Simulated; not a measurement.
# A barrier at the coupled-cluster level

Start structure (CH$_{6}$N$_{2}$O$_{2}$, closed shell), relaxed at PBE0-D4/def2-TZVP:

H1  (0.578, -0.856, -0.039)
N2  (1.122, -0.024, -0.270)
C3  (0.482, 1.152, -0.254)
O4  (1.302, 2.179, -0.574)
O5  (-0.692, 1.321, 0.009)
H6  (-1.484, -0.723, 0.445)
N7  (-1.143, -1.682, 0.477)
H8  (2.096, -0.065, -0.499)
H9  (0.751, 2.969, -0.535)
H10  (-1.316, -2.042, 1.407)
H11  (-1.697, -2.230, -0.168)
(Å)

The step: CH₃NO₂ ([NH2][C]([O])[OH]) + NH₃ → CH₃NO₂ ([NH][C]([OH])[OH]) + NH₃; bonds formed: H1–N7, O5–H6; bonds broken: H1–N2, H6–N7. Program: an electronic-structure code. Basis: def2-TZVPP and def2-QZVPP. Cores are frozen in the correlated methods. Extrapolation: Hartree–Fock as exp(−7.88 √X), correlation as X^−2.97. Energies below are by CCSD(T) at an estimated basis limit (MP2 extrapolated from triple and quadruple zeta, plus CCSD(T) − MP2 in triple zeta).

(1) What are the electronic barrier and the energy of the step, from the start structure to the end structure? (An estimate is asked for; the value comes from the calculation.)

The T1 diagnostic stays at or below 0.014.

## Answers

(1) The calculation gives: Barrier 22.75 kcal/mol; step energy 14.07 kcal/mol (uphill); reverse barrier, their difference, 8.68 kcal/mol. Barrier and step energy count from the start structure, the reverse barrier from the end structure.

The saddle point: One imaginary mode of 547i cm⁻¹.
```tsv
pair	start (Å)	saddle (Å)	end (Å)
H1–N7	1.98	1.10	1.02
O5–H6	2.24	1.39	1.02
H1–N2	1.02	1.60	2.17
H6–N7	1.02	1.15	1.65
```

Zero-point energy (harmonic, PBE0-D4): ZPE is 56.06 kcal/mol at the start and 54.26 kcal/mol at the saddle, so the barrier goes from 22.75 to 20.94 kcal/mol.

Labels in which every atom is bracketed show which atoms are joined, not bond orders.

For scale, one of the runs: CCSD(T)/def2-TZVPP, 239 basis functions, launched by `dft run in.yaml --threads 4 --pin off --events-out ev --progress --plain --max-ram 9574MiB`. Hardware: 4 CPU threads of a Oxide Virtual Turin-like, shared host. Wall time 98 s; peak host memory 5 GiB.
